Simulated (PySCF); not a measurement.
# Worked example for trifluoromethyl: ionisation energy to the singlet cation

Structure: `F[C](F)F` (CF3•). The parent is a doublet.

These are calculated values, ωB97X-D3(BJ)/ma-def2-TZVP in PySCF (grid level 2) at geometries from PBE0-D3(BJ)/ma-def2-SVP. The prefix ma- adds one diffuse s and one diffuse p function on all atoms but H. Zero-point energies come from unscaled PBE0-D3(BJ)/ma-def2-SVP harmonic frequencies.

| state | structure | E / Eh |
| --- | --- | --- |
| parent | parent | -337.745490 |
| singlet cation | parent | -337.339140 |
| singlet cation | singlet cation | -337.412499 |
| parent | singlet cation | -337.676287 |

Zero-point energy of the singlet cation less that of the parent: 0.067 eV. 1 Eh = 27.2114 eV.

Work out the vertical and adiabatic ionisation energy.

Vertical: (-337.339140) − (-337.745490) = 0.406350 Eh = 11.06 eV. Adiabatic: 0.332991 Eh = 9.061 eV, and 9.13 eV with zero-point energy.

And the inner reorganisation energy of self-exchange?

The singlet cation relaxes by 1996.2 meV and the parent by 1883.1 meV, so λ = 3879 meV.

Cost: 5 timed runs behind this (inputs of 4 atoms) needed 2.1 s to 2 min of wall time each (median 4.3 s), on one thread of Arm Neoverse V1. The hosts were shared, so the times are rough.
